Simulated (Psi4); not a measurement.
# C3H3F (SMILES C=C[C]F) at UDSD-PBEP86/aug-cc-pVDZ (density fitting for correlation)

What is the energy change on altering one bond length of C3H3F at UDSD-PBEP86/aug-cc-pVDZ (density fitting for correlation)? 

The calculation is run with Psi4 1.11.

1 further run of the same task is left out (set aside as unsound or not needed).

## Step 1: Starting point

C3H3F: 7 atoms, total charge 0, spin state triplet. As SMILES, `C=C[C]F`. The coordinates come from a GFN2-xTB relaxation.

Bond lengths: C1–C2 1.381 Å, C2–C3 1.354 Å, C3–F4 1.321 Å, C1–H5 1.074 Å, C1–H6 1.074 Å, C2–H7 1.081 Å. Angles: C1–C2–C3 125.0°, C2–C3–F4 129.5°, C1–C2–H7 119.1°, C3–C2–H7 115.9°, C2–C1–H5 121.2°, C2–C1–H6 120.2°, H5–C1–H6 118.6°.

## Step 2: A single-point energy at UDSD-PBEP86/aug-cc-pVDZ (density fitting for correlation)

File job.json:

```json
{
  "schema_name": "qcschema_input",
  "schema_version": 1,
  "molecule": {
    "schema_name": "qcschema_molecule",
    "schema_version": 2,
    "symbols": ["C", "C", "C", "F", "H", "H", "H"],
    "geometry": [-0.1048609, 1.65797011, -0.68391078, 0.40528956, -0.19588901, 1.07988399, 0.01969095, -2.70121232, 0.72985002, -0.88331468, -3.90498676, -1.26226146, -0.86887717, 1.19277623, -2.50632486, 0.26019639, 3.60735489, -0.25157924, 1.17185696, 0.34398685, 2.89434233],
    "molecular_charge": 0,
    "molecular_multiplicity": 3,
    "fix_symmetry": "c1",
    "fix_com": true,
    "fix_orientation": true
  },
  "driver": "energy",
  "model": {
    "method": "dsd-pbep86",
    "basis": "aug-cc-pVDZ"
  },
  "keywords": {
    "reference": "uks",
    "puream": true,
    "e_convergence": 1e-09,
    "d_convergence": 1e-08,
    "scf_type": "pk",
    "dft_radial_points": 99,
    "dft_spherical_points": 590,
    "num_frozen_docc": 4,
    "maxiter": 200
  }
}
```

On the command line:

```bash
psi4 --qcschema job.json -n 1 --memory 1600MB
```

stdout:

```text
Psi4 1.11 release

   => Loading Basis Set <=

    Name: AUG-CC-PVDZ
    Role: ORBITAL
    Keyword: BASIS

         ---------------------------------------------------------
                                   SCF
                              UKS Reference
                        1 Threads,   1525 MiB Core
         ---------------------------------------------------------

  ==> Geometry <==

    Molecular point group: c1
    Full point group: C1

    Geometry (in Bohr), charge = 0, multiplicity = 3:

       Center              X                  Y                   Z               Mass
    ------------   -----------------  -----------------  -----------------  -----------------
         C           -0.104860900000     1.657970110000    -0.683910780000    12.000000000000
         C            0.405289560000    -0.195889010000     1.079883990000    12.000000000000
         C            0.019690950000    -2.701212320000     0.729850020000    12.000000000000
         F           -0.883314680000    -3.904986760000    -1.262261460000    18.998403162730
         H           -0.868877170000     1.192776230000    -2.506324860000     1.007825032230
         H            0.260196390000     3.607354890000    -0.251579240000     1.007825032230
         H            1.171856960000     0.343986850000     2.894342330000     1.007825032230

  Running in c1 symmetry.

  Rotational constants: A =      0.82793  B =      0.13592  C =      0.11675 [cm^-1]
  Rotational constants: A =  24820.62378  B =   4074.66437  C =   3500.07630 [MHz]
  Nuclear repulsion =  100.667766186023670

  Charge       = 0
  Multiplicity = 3
  Electrons    = 30
  Nalpha       = 16
  Nbeta        = 14

  ==> Algorithm <==

  SCF Algorithm Type is PK.
  DIIS enabled.
  MOM disabled.
  Fractional occupation disabled.
  Guess Type is SAD.
  Energy threshold   = 1.00e-09
  Density threshold  = 1.00e-08
  Integral threshold = 1.00e-12

  ==> Primary Basis <==

  Basis Set: AUG-CC-PVDZ
    Blend: AUG-CC-PVDZ
    Number of shells: 51
    Number of basis functions: 119
    Number of Cartesian functions: 127
    Spherical Harmonics?: true
    Max angular momentum: 2

  ==> DFT Potential <==

   => LibXC <=

    Version 7.1.2

   => Composite Functional: DSD-PBEP86 <=

    DSD-PBEP86 SCS Double Hybrid XC Functional (not dispersion corrected)

    Deriv               =              1
    GGA                 =           TRUE
    Meta                =          FALSE

    Exchange Hybrid     =           TRUE
    MP2 Hybrid          =           TRUE

   => Exchange Functionals <=

    0.2800     XC_GGA_X_PBE

   => Exact (HF) Exchange <=

    0.7200               HF

   => Correlation Functionals <=

    0.4400     XC_GGA_C_P86

   => MP2 Correlation <=

    MP2 SCS Hybrid      =           TRUE
    MP2 OS Alpha        =       0.510000
    MP2 SS Alpha        =       0.360000

   => LibXC Density Thresholds  <==

    XC_GGA_C_P86:  1.00E-15
    XC_GGA_X_PBE:  1.00E-15

   => Molecular Quadrature <=

    Radial Scheme          =       TREUTLER
    Pruning Scheme         =           NONE
    Nuclear Scheme         =       TREUTLER

    Blocking Scheme        =         OCTREE
    BS radius alpha        =              1
    Pruning alpha          =              1
    Radial Points          =             99
    Spherical Points       =            590
    Total Points           =         393730
    Total Blocks           =           2842
    Max Points             =            256
    Max Functions          =            119
    Weights Tolerance      =       1.00E-15

  ==> Integral Setup <==

  Using in-core PK algorithm.
   Calculation information:
      Number of atoms:                   7
      Number of AO shells:              51
      Number of primitives:            121
      Number of atomic orbitals:       127
      Number of basis functions:       119

      Integral cutoff                 1.00e-12
      Number of threads:                 1

  Performing in-core PK
  Using 50986740 doubles for integral storage.
  We computed 875260 shell quartets total.
  Whereas there are 879801 unique shell quartets.

  ==> DiskJK: Disk-Based J/K Matrices <==

    J tasked:                  Yes
    K tasked:                  Yes
    wK tasked:                  No
    Memory [MiB]:             1029
    Schwarz Cutoff:          1E-12

  Cached 8.3% of DFT collocation blocks in 0.107 [GiB].

  Minimum eigenvalue in the overlap matrix is 6.0862981441E-05.
  Reciprocal condition number of the overlap matrix is 6.2360421577E-06.
    Using symmetric orthogonalization.

  ==> Pre-Iterations <==

  SCF Guess: Superposition of Atomic Densities via on-the-fly atomic UHF (no occupation information).

   -------------------------
    Irrep   Nso     Nmo
   -------------------------
     A        119     119
   -------------------------
    Total     119     119
   -------------------------

  ==> Iterations <==

                        Total Energy        Delta E     RMS |[F,P]|

   @UKS iter SAD:  -214.31369786547742   -2.14314e+02   0.00000e+00
   @UKS iter   1:  -214.94881021631807   -6.35112e-01   4.54692e-03 ADIIS/DIIS
   @UKS iter   2:  -215.02382327169329   -7.50131e-02   3.69038e-03 ADIIS/DIIS
   @UKS iter   3:  -215.12904951381444   -1.05226e-01   5.15972e-04 ADIIS/DIIS
   @UKS iter   4:  -215.13473493418684   -5.68542e-03   2.93613e-04 ADIIS/DIIS
   @UKS iter   5:  -215.13702378027952   -2.28885e-03   1.47022e-04 ADIIS/DIIS
   @UKS iter   6:  -215.13798775873698   -9.63978e-04   6.61601e-05 DIIS
   @UKS iter   7:  -215.13812899277914   -1.41234e-04   2.39108e-05 DIIS
   @UKS iter   8:  -215.13813850619721   -9.51342e-06   9.79341e-06 DIIS
   @UKS iter   9:  -215.13814013364245   -1.62745e-06   4.35863e-06 DIIS
   @UKS iter  10:  -215.13814045569484   -3.22052e-07   1.54200e-06 DIIS
   @UKS iter  11:  -215.13814051971110   -6.40163e-08   3.93070e-07 DIIS
   @UKS iter  12:  -215.13814052938727   -9.67617e-09   1.71451e-07 DIIS
   @UKS iter  13:  -215.13814053077215   -1.38488e-09   8.02858e-08 DIIS
   @UKS iter  14:  -215.13814053111312   -3.40975e-10   3.40193e-08 DIIS
   @UKS iter  15:  -215.13814053116349   -5.03633e-11   1.33804e-08 DIIS
   @UKS iter  16:  -215.13814053116772   -4.23483e-12   4.57883e-09 DIIS
  Energy and wave function converged.

  ==> Post-Iterations <==

   Electrons on quadrature grid:
      Nalpha   =   16.0000002618 ; deviation = 2.618e-07
      Nbeta    =   14.0000002327 ; deviation = 2.327e-07
      Ntotal   =   30.0000004944 ; deviation = 4.944e-07

   @Spin Contamination Metric:   1.333696281E-01
   @S^2 Expected:                2.000000000E+00
   @S^2 Observed:                2.133369628E+00
   @S   Expected:                1.000000000E+00
   @S   Observed:                1.000000000E+00

    Orbital Energies [Eh]
    ---------------------

    Alpha Occupied:

       1A    -25.796784     2A    -10.985903     3A    -10.888228
       4A    -10.885497     5A     -1.538248     6A     -1.016363
       7A     -0.878144     8A     -0.754924     9A     -0.677402
      10A     -0.661655    11A     -0.622249    12A     -0.577731
      13A     -0.502629    14A     -0.434928    15A     -0.405803
      16A     -0.303730

    Alpha Virtual:

      17A      0.023376    18A      0.039064    19A      0.047410
      20A      0.075768    21A      0.086863    22A      0.094211
      23A      0.101188    24A      0.120086    25A      0.123407
      26A      0.137848    27A      0.142834    28A      0.146466
      29A      0.168673    30A      0.171364    31A      0.193517
      32A      0.219039    33A      0.253921    34A      0.268229
      35A      0.284447    36A      0.284733    37A      0.300229
      38A      0.314486    39A      0.342433    40A      0.348099
      41A      0.362332    42A      0.366914    43A      0.402864
      44A      0.439404    45A      0.442777    46A      0.480948
      47A      0.491879    48A      0.508770    49A      0.509009
      50A      0.530786    51A      0.541330    52A      0.563730
      53A      0.563912    54A      0.582089    55A      0.600920
      56A      0.617688    57A      0.628377    58A      0.643821
      59A      0.665981    60A      0.677780    61A      0.712586
      62A      0.737004    63A      0.749691    64A      0.790612
      65A      0.808891    66A      0.815851    67A      0.856951
      68A      0.885905    69A      0.962941    70A      1.016976
      71A      1.035595    72A      1.066050    73A      1.152603
      74A      1.230068    75A      1.324186    76A      1.334967
      77A      1.350272    78A      1.392375    79A      1.433534
      80A      1.434869    81A      1.460956    82A      1.490240
      83A      1.527193    84A      1.550886    85A      1.607053
      86A      1.638184    87A      1.674270    88A      1.677705
      89A      1.682238    90A      1.742254    91A      1.757512
      92A      1.846752    93A      1.858505    94A      1.877535
      95A      1.937379    96A      2.003822    97A      2.021358
      98A      2.046584    99A      2.046945   100A      2.074625
     101A      2.140584   102A      2.291100   103A      2.313547
     104A      2.342419   105A      2.343208   106A      2.398172
     107A      2.534890   108A      2.598923   109A      2.635927
     110A      2.758347   111A      2.910871   112A      3.193980
     113A      3.339240   114A      3.477159   115A      4.740356
     116A      4.768534   117A      4.829216   118A      4.862632
     119A      4.939418

    Beta Occupied:

       1A    -25.788847     2A    -10.947445     3A    -10.895870
       4A    -10.869526     5A     -1.515199     6A     -0.989662
       7A     -0.805725     8A     -0.734793     9A     -0.640659
      10A     -0.619583    11A     -0.590707    12A     -0.558685
      13A     -0.492555    14A     -0.385241

    Beta Virtual:

      15A      0.010365    16A      0.027316    17A      0.027590
      18A      0.040506    19A      0.057631    20A      0.085381
      21A      0.087831    22A      0.097093    23A      0.123703
      24A      0.127891    25A      0.139996    26A      0.143127
      27A      0.147028    28A      0.149151    29A      0.174921
      30A      0.197120    31A      0.217318    32A      0.235947
      33A      0.268939    34A      0.279474    35A      0.288935
      36A      0.294594    37A      0.309285    38A      0.322807
      39A      0.345818    40A      0.357874    41A      0.367068
      42A      0.370552    43A      0.407367    44A      0.456950
      45A      0.464800    46A      0.494767    47A      0.502096
      48A      0.519977    49A      0.529832    50A      0.539864
      51A      0.548910    52A      0.574355    53A      0.578523
      54A      0.589743    55A      0.628306    56A      0.628811
      57A      0.640262    58A      0.652807    59A      0.682475
      60A      0.712417    61A      0.724554    62A      0.749956
      63A      0.765380    64A      0.811399    65A      0.821649
      66A      0.833034    67A      0.879077    68A      0.924313
      69A      0.982650    70A      1.029767    71A      1.038764
      72A      1.075844    73A      1.159243    74A      1.235957
      75A      1.340451    76A      1.354039    77A      1.364424
      78A      1.399492    79A      1.446546    80A      1.463162
      81A      1.487702    82A      1.498250    83A      1.545217
      84A      1.562304    85A      1.619929    86A      1.681116
      87A      1.685491    88A      1.705409    89A      1.723614
      90A      1.758299    91A      1.780057    92A      1.858618
      93A      1.883003    94A      1.889779    95A      1.949893
      96A      2.021102    97A      2.033979    98A      2.055530
      99A      2.061189   100A      2.098583   101A      2.146477
     102A      2.310652   103A      2.327328   104A      2.356270
     105A      2.367471   106A      2.428142   107A      2.551689
     108A      2.607800   109A      2.644781   110A      2.761978
     111A      2.931263   112A      3.198419   113A      3.348998
     114A      3.486548   115A      4.754718   116A      4.783763
     117A      4.838373   118A      4.873460   119A      4.947151

    Final Occupation by Irrep:
              A
    DOCC [    14 ]
    SOCC [     2 ]
    NA   [    16 ]
    NB   [    14 ]

  @UKS Final Energy:  -215.13814053116772

   => Energetics <=

    Nuclear Repulsion Energy =            100.6677661860236697
    One-Electron Energy =                -493.1916389920447159
    Two-Electron Energy =                 185.2954184788874841
    DFT Exchange-Correlation Energy =      -7.9096862040341902
    Empirical Dispersion Energy =           0.0000000000000000
    VV10 Nonlocal Energy =                  0.0000000000000000
    Total Energy =                       -215.1381405311677213

  UHF NO Occupations:
  HONO-2 :   14  A 1.9366815
  HONO-1 :   15  A 1.0000000
  HONO-0 :   16  A 1.0000000
  LUNO+0 :   17  A 0.0633185
  LUNO+1 :   18  A 0.0018903
  LUNO+2 :   19  A 0.0012200
  LUNO+3 :   20  A 0.0007594

Computation Completed

Properties will be evaluated at   0.000000,   0.000000,   0.000000 [a0]

Properties computed using the SCF density matrix

 Multipole Moments:

 ------------------------------------------------------------------------------------
     Multipole            Electronic (a.u.)      Nuclear  (a.u.)        Total (a.u.)
 ------------------------------------------------------------------------------------

 L = 1.  Multiply by 2.5417464519 to convert [e a0] to [Debye]
 Dipole X            :          5.6035703           -5.4659383            0.1376320
 Dipole Y            :         37.9317320          -37.4355502            0.4961818
 Dipole Z            :          4.6937606           -4.4689755            0.2247850
 Magnitude           :                                                    0.5618427

 ------------------------------------------------------------------------------------

	total time  =         56 seconds =       0.93 minutes

   => Loading Basis Set <=

    Name: (AUG-CC-PVDZ AUX)
    Role: RIFIT
    Keyword: DF_BASIS_MP2

	 --------------------------------------------------------
	                          DF-MP2
	      2nd-Order Density-Fitted Moller-Plesset Theory
	              UMP2 Wavefunction,   1 Threads

	 --------------------------------------------------------

	 --------------------------------------------------------
	                 NBF =   119, NAUX =   357
	 --------------------------------------------------------
	   CLASS    FOCC     OCC    AOCC    AVIR     VIR    FVIR
	   ALPHA       4      16      12     103     103       0
	    BETA       4      14      10     105     105       0
	 --------------------------------------------------------

	-----------------------------------------------------------
	 ==================> DF-MP2 Energies <====================
	-----------------------------------------------------------
	 Reference Energy          =    -215.1381405311677213 [Eh]
	 Singles Energy            =      -0.0000000000000000 [Eh]
	 Same-Spin Energy          =      -0.1645420947843182 [Eh]
	 Opposite-Spin Energy      =      -0.4518158440388457 [Eh]
	 Correlation Energy        =      -0.6163579388231639 [Eh]
	 Total Energy              =    -215.7544984699908923 [Eh]
	-----------------------------------------------------------
	 ================> DF-SCS-MP2 Energies <==================
	-----------------------------------------------------------
	 SCS Same-Spin Scale       =       0.3600000000000000 [-]
	 SCS Opposite-Spin Scale   =       0.5100000000000000 [-]
	 SCS Same-Spin Energy      =      -0.0592351541223545 [Eh]
	 SCS Opposite-Spin Energy  =      -0.2304260804598113 [Eh]
	 SCS Correlation Energy    =      -0.5970263777747209 [Eh]
	 SCS Total Energy          =    -215.7351669089424320 [Eh]
	-----------------------------------------------------------

    DSD-PBEP86 Energy Summary
    -------------------------
    DFT Reference Energy                  =  -215.1381405311677213
    Scaled MP2 Correlation                =    -0.2896612345821659
    @Final double-hybrid DFT total energy =  -215.4278017657498765

	total time  =          0 seconds =       0.00 minutes

    Psi4 run time: 0:00:56.22
```

The result, in JSON:

```text
{
 "driver": "energy",
 "model": {
  "method": "dsd-pbep86",
  "basis": "aug-cc-pVDZ"
 },
 "success": true,
 "return_result": -215.42780176574988,
 "properties": {
  "calcinfo_nbasis": 119,
  "calcinfo_nmo": 119,
  "calcinfo_nalpha": 16,
  "calcinfo_nbeta": 14,
  "calcinfo_natom": 7,
  "nuclear_repulsion_energy": 100.66776618602367,
  "return_energy": -215.42780176574988,
  "scf_one_electron_energy": -493.1916389920447,
  "scf_two_electron_energy": 185.29541847888748,
  "scf_xc_energy": -7.90968620403419,
  "scf_dipole_moment": [0.13763201223359722, 0.49618181963467123, 0.22478502300445324],
  "scf_total_energy": -215.13814053116772,
  "scf_iterations": 16
 }
}
```

It took 57 s on 1 thread of Intel Xeon at 2.60GHz (Ice Lake), shared host; peak memory 0.74 GiB.

(Part 1 of 2 ends here.)
